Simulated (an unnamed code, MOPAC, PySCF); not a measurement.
Pair of molecules: H2O (SMILES O) (first 3 atoms) with CH4O (SMILES CO); geometry from B3LYP-D3(BJ)/def2-TZVP, rigid monomers moved along the line of their centres of mass till O1···H9 is 1.73 Å.
(charge 0, multiplicity 1):
```json
[
 {"atom": "O", "x (Å)": "0.1449", "y (Å)": "-0.0084", "z (Å)": "-0.1527"},
 {"atom": "H", "x (Å)": "-0.3232", "y (Å)": "-0.7063", "z (Å)": "-0.6240"},
 {"atom": "H", "x (Å)": "-0.1457", "y (Å)": "0.8188", "z (Å)": "-0.5522"},
 {"atom": "C", "x (Å)": "0.6518", "y (Å)": "-0.2414", "z (Å)": "3.2466"},
 {"atom": "O", "x (Å)": "-0.5145", "y (Å)": "-0.0533", "z (Å)": "2.4683"},
 {"atom": "H", "x (Å)": "1.1538", "y (Å)": "-1.1909", "z (Å)": "3.0225"},
 {"atom": "H", "x (Å)": "0.3480", "y (Å)": "-0.2571", "z (Å)": "4.2937"},
 {"atom": "H", "x (Å)": "1.3772", "y (Å)": "0.5707", "z (Å)": "3.1136"},
 {"atom": "H", "x (Å)": "-0.2612", "y (Å)": "-0.0388", "z (Å)": "1.5328"}
]
```

Interaction energies are E(AB) − E(A) − E(B) at the monomers' geometry in the complex; basis-set methods are counterpoise corrected.

Frozen-core correlation. CBS(a, b) extrapolates the correlation energy as X⁻³ and adds the Hartree–Fock energy of set b. The state reached by AM1, PM6, PM7 isn't checked; PM7 holds dispersion and hydrogen-bond terms.

Run with the unnamed code (Gaussian orbitals); MOPAC for AM1, PM6, PM7 (differences of heats of formation); PySCF for the dispersion terms. Values without a source in brackets are computed.

| level | interaction energy (kcal/mol) |
|---|---|
| AM1 | 0.82 |
| PM6 | -2.81 |
| PM7 | -5.80 |
| PBE-D3(BJ)/def2-TZVPPD | -4.86 |
| B3LYP-D3(BJ)/def2-TZVPPD | -4.50 |
| B3LYP-D4/def2-TZVPPD | -4.48 |
| PBE0-D3(BJ)/def2-TZVPPD | -4.85 |
| MP2/aug-cc-pVDZ | -3.41 |
| MP2/CBS(aug-cc-pVDZ, aug-cc-pVTZ) + ΔCCSD(T)/aug-cc-pVDZ | ___ |

Problem. Some entries are withheld; supply them.

Solution. 
- MP2/CBS(aug-cc-pVDZ, aug-cc-pVTZ) + ΔCCSD(T)/aug-cc-pVDZ, interaction energy (kcal/mol): -4.11

The unnamed code is a program for electronic structure.
